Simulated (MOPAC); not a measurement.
# C4H6O2 (allyl formate): PM7

What is the vertical ionisation energy of C4H6O2 (allyl formate) at PM7? 

Program for the calculation: MOPAC 23.2.5.

7 further runs of the same task are left out: 2 that didn't finish, 5 set aside as unsound or not needed.

## 1. The molecule

C4H6O2 has 12 atoms, charge 0, and is taken as a singlet. As SMILES, `C=CCOC=O`. Geometry: optimised at PM7. This is one conformer, not always the lowest.

Bond lengths: C1–C2 1.332 Å, C2–C3 1.492 Å, C3–O4 1.436 Å, O4–C5 1.349 Å, C5–O6 1.202 Å, C1–H7 1.080 Å, C1–H8 1.079 Å, C2–H9 1.092 Å, C3–H10 1.108 Å, C3–H11 1.108 Å, C5–H12 1.090 Å. Some angles: C1–C2–C3 122.3°, C2–C3–O4 105.1°, C3–O4–C5 116.9°, O4–C5–O6 123.1°, C1–C2–H9 122.8°, C3–C2–H9 114.8°, C2–C1–H7 123.3°, C2–C1–H8 124.2°, C2–C3–H10 113.0°, C2–C3–H11 113.0°.

## 2. Vibrational wavenumbers at PM7

File c4h6o2.mop:

```
PM7 FORCE THERMO(298,398,100) AUX(PRECISION=6) T=10M THREADS=1
frequencies of C4H6O2

C -0.500617 1 -2.203494 1 0.588680 1
C 0.251465 1 -1.110730 1 0.473861 1
C -0.259870 1 0.148499 1 -0.140879 1
O 0.838788 1 1.070871 1 -0.073261 1
C 0.629956 1 2.306358 1 -0.573619 1
O -0.414526 1 2.649845 1 -1.059059 1
H -0.146537 1 -3.122765 1 1.030405 1
H -1.524303 1 -2.272780 1 0.254533 1
H 1.286158 1 -1.064806 1 0.820218 1
H -0.545874 1 0.025296 1 -1.203895 1
H -1.114571 1 0.583985 1 0.413093 1
H 1.548139 1 2.880147 1 -0.449440 1
```

Command:

```
mopac c4h6o2.mop
```

c4h6o2.out:

```text
MOPAC v23.2.5
PM7 CALCULATION RESULTS
[...]
           Empirical Formula: C4 H6 O2  =    12 atoms
      MOLECULAR POINT GROUP   :   Cs
[...]
 DIPOLE           X         Y         Z       TOTAL
 POINT-CHG.    -0.245    -1.688    -0.001     1.706
 HYBRID        -0.002     0.121     0.000     0.121
 SUM           -0.247    -1.567    -0.001     1.587
          GRADIENT NORM =   0.13742
[...]
          ZERO POINT ENERGY      55.673 KCAL/MOL
[...]
 FREQUENCY            36.12         C  2 -- C  3         +27.2% (999.0%)      0.0%
[...]
 FREQUENCY            77.92         C  1 -- C  2         +36.2% (555.6%)      0.0%
[...]
 FREQUENCY          2707.74         C  3 -- H 10         +43.7% ( 65.4%)     96.9%
[...]
 FREQUENCY          2714.11         C  1 -- H  8         +43.3% ( 67.6%)     98.7%
[...]
 FREQUENCY          2753.84         C  2 -- H  9         +83.0% ( 92.2%)    100.0%
[...]
 FREQUENCY          2792.52         C  1 -- H  7         +49.3% ( 70.3%)     93.9%
[...]
   TEMP. (K)   PARTITION FUNCTION   H.O.F.    ENTHALPY  HEAT CAPACITY ENTROPY
                                   KCAL/MOL   CAL/MOLE    CAL/K/MOL  CAL/K/MOL
 298.00  VIB.     0.8323D+02                  2501.6890    16.1362    17.1815
         ROT.     0.1371D+06                   888.2803     2.9808    26.4869
         INT.     0.1141D+08                  3389.9693    19.1170    43.6684
         TRA.     0.7722D+27                  1480.4672     4.9680    39.2693
         TOT.                      -67.839    4870.4365    24.0850    82.9377
 298.00  VIB.     0.8323D+02                  2501.6890    16.1362    17.1815
         ROT.     0.1371D+06                   888.2803     2.9808    26.4869
[...]
           FORCE CONSTANT IN CARTESIAN COORDINATES (Millidynes/A)
    ATOM   CHEMICAL       X               Y               Z
   NUMBER   SYMBOL  FORCE CONSTANT  FORCE CONSTANT  FORCE CONSTANT
      1       C       17.802672        6.499869        2.209692
      2       C       18.599039        7.436470        2.512412
      3       C        7.250595        7.579974        6.016374
      4       O        8.258232        6.084412        0.820438
      5       C        8.459754       15.327389        2.268694
      6       O        1.571368       13.802917        0.333716
      7       H        1.945435        3.042576        0.370470
      8       H        1.999041        2.991457        0.375201
      9       H        1.893610        3.260697        0.384219
     10       H        0.915999        1.781459        2.773012
[...]
 * JOB ENDED NORMALLY *
[...]
```

Run time: 0.3 s. Hardware: 1 thread of AMD EPYC 7R43 (Zen 3), shared host.

## 3. The doublet cation: a single-point energy at PM7

Changes to c4h6o2.mop since step 2:

```diff
@@ -1,3 +1,3 @@
-PM7 FORCE THERMO(298,398,100) AUX(PRECISION=6) T=10M THREADS=1
-frequencies of C4H6O2
+pm7 1scf doublet charge=1 uhf disp aux(precision=6) t=10m threads=1
+C4H6O2, PM7
```

Command:

```
mopac c4h6o2.mop
```

c4h6o2.out, cut to the lines that bear on the results:

```text
MOPAC v23.2.5
PM7 CALCULATION RESULTS
[...]
           Empirical Formula: C4 H6 O2  =    12 atoms
      MOLECULAR POINT GROUP   :   Cs
[...]
     SCF FIELD WAS ACHIEVED
[...]
                              SUM =        164.60938 KCAL/MOL = FINAL HEAT OF FORMATION
          TOTAL ENERGY            =      -1152.24226 EV
          ELECTRONIC ENERGY       =      -4032.51397 EV
          CORE-CORE REPULSION     =       2880.27171 EV
          COSMO AREA              =        127.34 SQUARE ANGSTROMS
          COSMO VOLUME            =        112.21 CUBIC ANGSTROMS
          IONIZATION POTENTIAL    =         15.302830 EV
          ALPHA SOMO LUMO (EV)    =        -15.311 -6.751
          BETA  SOMO LUMO (EV)    =        -15.303 -9.662
          NO. OF ALPHA ELECTRONS  =         17
          NO. OF BETA  ELECTRONS  =         16
          MOLECULAR WEIGHT        =         86.0902         POINT GROUP:  Cs
[...]
                             CARTESIAN COORDINATES
   1    C       -0.500617000    -2.203494000     0.588680000
[...]
              NET ATOMIC CHARGES AND DIPOLE CONTRIBUTIONS
  ATOM NO.   TYPE          CHARGE      No. of ELECS.   s-Pop       p-Pop
    1          C          -0.014899        4.0149     1.15238     2.86252
    2          C           0.114581        3.8854     1.15253     2.73289
    3          C          -0.076403        4.0764     1.09982     2.97658
    4          O          -0.415769        6.4158     1.87063     4.54514
    5          C           0.489633        3.5104     1.16503     2.34533
    6          O          -0.404054        6.4041     1.88075     4.52330
    7          H           0.209135        0.7909     0.79087
    8          H           0.200243        0.7998     0.79976
    9          H           0.222577        0.7774     0.77742
   10          H           0.237345        0.7627     0.76265
   11          H           0.237303        0.7627     0.76270
   12          H           0.200309        0.7997     0.79969
 DIPOLE           X         Y         Z       TOTAL
 POINT-CHG.    -0.193    -7.939     2.675     8.380
 HYBRID        -0.116    -0.156     0.013     0.195
 SUM           -0.309    -8.095     2.688     8.536
[...]
                    (S**2)  =    0.755623
[...]
 * JOB ENDED NORMALLY *
[...]
```

Wall time 0.06 s (1 thread of AMD EPYC 7R43 (Zen 3), shared host).

## 4. Results

At PM7:

```
                                          quantity           value
                     run 2, PM7: heat of formation  -67.8 kcal/mol
            run 2, PM7: lowest harmonic wavenumber         36 cm⁻¹
           run 2, PM7: highest harmonic wavenumber       2793 cm⁻¹
                     run 2, PM7: zero-point energy    232.9 kJ/mol
                      doublet cation: total energy    -42.34412 Eh
        doublet cation: HOMO energy (over α and β)       -15.30 eV
        doublet cation: LUMO energy (over α and β)        -9.66 eV
                 doublet cation: dispersion energy    -2.82 kJ/mol
                 doublet cation: heat of formation  164.6 kcal/mol
                              doublet cation: ⟨S²⟩           0.756
vertical ionisation energy (to the doublet cation)       10.080 eV
```

Removing an electron at fixed nuclei costs 10.08 eV (232 kcal/mol). All 30 modes (run 2, PM7) are real, so the shape is a minimum at this level.
